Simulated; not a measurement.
Results of BLYP (PAW) for rock-salt SrSe.

Input:

Input:
```yaml
crystal:
  lattice:
    - [0.0, 3.217255184, 3.217255184]
    - [3.217255184, 0.0, 3.217255184]
    - [3.217255184, 3.217255184, 0.0]
  atoms:
    - { symbol: Sr, position: [0.0, 0.0, 0.0] }
    - { symbol: Se, position: [0.5, 0.5, 0.5] }
basis:
  ecutwfc: 520
  ecutrho_ratio: 4
  xc_grid: 2
kpoints:
  mp_grid: { grid: [10, 10, 10] }
hamiltonian:
  xc: blyp
  dispersion: none
  pseudopotentials: { kind: paw }
scf:
  occupations: { method: fermi_dirac, width: 0.01 }
  convergence: { dr2_threshold: 0.0000000002 }
output:
  forces: true
  stress: true
  eigenvalues: true
```

Task: How many irreducible k-points, plane waves at Γ does the program set up, and what pressure does the run end with?

Result: 47 irreducible k-points, 1807 plane waves at Γ; P = -0.73 GPa, so the cell is stretched on average and its volume would shrink at this level.

Output (set-up and result lines):

```
Crystal: 2 atoms, lattice volume = 66.602 Å³
Basis set: ecut = 520 eV, 1807 PW (Γ), exchange–correlation on 72×72×72 points (8 copies of the dense FFT grid, shifted against one another)
Bands: 17, of which v1, the nominal top of the filled ones, is band 13 counted from 1 (12 counted from 0)
Symmetry: 48 space group operations
Space group: Fm-3m (ITA 225), of the structure as read, at distance tolerance 4.1e-5 Å
k-points: 47 of 1000
Functional: x = b88, c = lyp
SCF iter   1: F=—  HF=-9041.176555 eV  |F-HF|=—  |Δ(HF+E_count)|=         —  Δρ=5.41e-3  dr2=2.63e-2
SCF iter   2: F=—  HF=-9041.170193 eV  |F-HF|=—  |Δ(HF+E_count)|=   6.36e-3  Δρ=1.23e-3  dr2=1.42e-3
  ...
SCF iter   7: F=—  HF=-9041.169738 eV  |F-HF|=—  |Δ(HF+E_count)|=   1.82e-8  Δρ=8.09e-7  dr2=3.46e-10
SCF iter   8: F=-9041.169738 eV  HF=-9041.169738 eV  |F-HF|=1.46e-11  |Δ(HF+E_count)|=  7.64e-11  Δρ=1.42e-7  dr2=4.73e-12
SCF 1 converged in 8 iterations: F = -9041.169738 eV  dr2 = 4.73e-12
SCF converged after 8 iterations
Free energy (F): -9041.169738 eV
Internal energy: -9041.169738 eV  (E = F + TS)
E sigma→0 (E₀):  -9041.169738 eV
Fermi energy:    7.355823 eV
--- Forces (eV/Å), atoms counted from 1 ---
  atom   1  Sr    -0.00000000     0.00000000     0.00000000
  atom   2  Se     0.00000000    -0.00000000     0.00000000
--- Stress (GPa, compression-positive) ---
       -0.733579      -0.000000      -0.000000
       -0.000000      -0.733579       0.000000
        0.000000       0.000000      -0.733579
  P = ⅓ Tr σ = -0.7336 GPa (-7.336 kbar)
```

The cell is one volume of an energy–volume scan, off the minimum.

The PAW data were made under PBE.

The program is a code for electronic structure.
